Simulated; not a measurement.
C₄H₁₀, triplet, at the geometry of the source list (a higher spin typed on purpose: for a closed-shell molecule this is an excited state); HF/6-31G.

Input for the program:
Input:
```yaml
crystal:
  periodic: [false, false, false]
  atoms:
    - {symbol: C, position_ang: [-0.03590000, 1.36340000, -0.48850000]}
    - {symbol: C, position_ang: [0.02980000, 0.12190000, 0.39650000]}
    - {symbol: C, position_ang: [1.26030000, -0.71250000, 0.05250000]}
    - {symbol: C, position_ang: [-1.23910000, -0.71120000, 0.23980000]}
    - {symbol: H, position_ang: [0.85810000, 1.97080000, -0.36510000]}
    - {symbol: H, position_ang: [-0.11450000, 1.07820000, -1.53570000]}
    - {symbol: H, position_ang: [-0.90090000, 1.97170000, -0.23340000]}
    - {symbol: H, position_ang: [0.10820000, 0.44330000, 1.44170000]}
    - {symbol: H, position_ang: [2.16890000, -0.12850000, 0.18190000]}
    - {symbol: H, position_ang: [1.21320000, -1.04820000, -0.98150000]}
    - {symbol: H, position_ang: [1.32210000, -1.58850000, 0.69450000]}
    - {symbol: H, position_ang: [-1.20550000, -1.58720000, 0.88380000]}
    - {symbol: H, position_ang: [-2.11770000, -0.12630000, 0.50310000]}
    - {symbol: H, position_ang: [-1.34700000, -1.04690000, -0.78970000]}
basis:
  gaussian:
    orbitals: 6-31G
    nuclear_model: gaussian
hamiltonian:
  xc: hf
magnetization: {spin_polarized: true, initial_magnetization: 2}
```

Task: Predict the main parts of the log of this run.

Result: 
```
Functional definition: HF
828 factors; integrals over basis functions are off by at most 1.7e-4 eV
mean field evaluation 1: about -4264.7450 eV, gradient 1.8e1 eV
mean field evaluation 2: about -4264.7409 eV, gradient 1.8e1 eV
mean field evaluation 4: about -4267.1375 eV, gradient 2.7e0 eV
mean field evaluation 8: about -4267.7332 eV, gradient 1.7e0 eV
mean field evaluation 16: about -4268.1756 eV, gradient 2.5e-5 eV
mean field evaluation 32: about -4266.0655 eV, gradient 3.4e0 eV
mean field -4268.17559469 eV, -156.8525600315 hartree, gradient 2.5e-5 eV, S^2 2.009091; 2 other end points of the search recorded, 0 dependent functions left out
reference -4268.17559469 eV, -156.8525600315 hartree; 18, 16 occupied and 38, 40 virtual orbitals, 828 factors
Total energy: -4268.17559469 eV, -156.8525600315 hartree
```
